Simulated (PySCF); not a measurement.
C2H6O. Atoms are numbered in the order given.

```xyz
9

C      1.1719     0.0000    -0.1949
O      0.0000     0.0000     0.5882
C     -1.1719     0.0000    -0.1949
H      1.2270    -0.8906    -0.8353
H      1.2270     0.8906    -0.8353
H      2.0207     0.0000     0.4872
H     -1.2270    -0.8906    -0.8353
H     -2.0207     0.0000     0.4872
H     -1.2270     0.8906    -0.8353
```

The structure is a stationary point at B3LYP-D3(BJ)/def2-TZVP.

Level of theory: B3LYP/def2-TZVPD run with PySCF.

Mulliken values depend strongly on the basis, most of all with diffuse functions as here. ESP charges are fitted to the potential on shells at 1.4 to 2.0 van der Waals radii. Atomic charges (e):

```json
[
 {"atom": "C1", "Mulliken": "-0.57", "ESP fit": "___", "IAO": "-0.19", "meta-Löwdin": "-0.11"},
 {"atom": "O2", "Mulliken": "-0.33", "ESP fit": "___", "IAO": "-0.40", "meta-Löwdin": "-0.37"},
 {"atom": "C3", "Mulliken": "-0.57", "ESP fit": "___", "IAO": "-0.19", "meta-Löwdin": "-0.11"},
 {"atom": "H4", "Mulliken": "0.26", "ESP fit": "___", "IAO": "0.12", "meta-Löwdin": "0.09"},
 {"atom": "H5", "Mulliken": "0.26", "ESP fit": "___", "IAO": "0.12", "meta-Löwdin": "0.09"},
 {"atom": "H6", "Mulliken": "0.22", "ESP fit": "___", "IAO": "0.16", "meta-Löwdin": "0.12"},
 {"atom": "H7", "Mulliken": "0.26", "ESP fit": "___", "IAO": "0.12", "meta-Löwdin": "0.09"},
 {"atom": "H8", "Mulliken": "0.22", "ESP fit": "___", "IAO": "0.16", "meta-Löwdin": "0.12"},
 {"atom": "H9", "Mulliken": "0.26", "ESP fit": "___", "IAO": "0.12", "meta-Löwdin": "0.09"}
]
```

Task: What belongs in the gaps? (Estimate from the structure and the level; the computed values follow.)

Result: 
- C1, ESP fit: -0.22
- O2, ESP fit: -0.21
- C3, ESP fit: -0.22
- H4, ESP fit: 0.10
- H5, ESP fit: 0.10
- H6, ESP fit: 0.11
- H7, ESP fit: 0.10
- H8, ESP fit: 0.11
- H9, ESP fit: 0.10
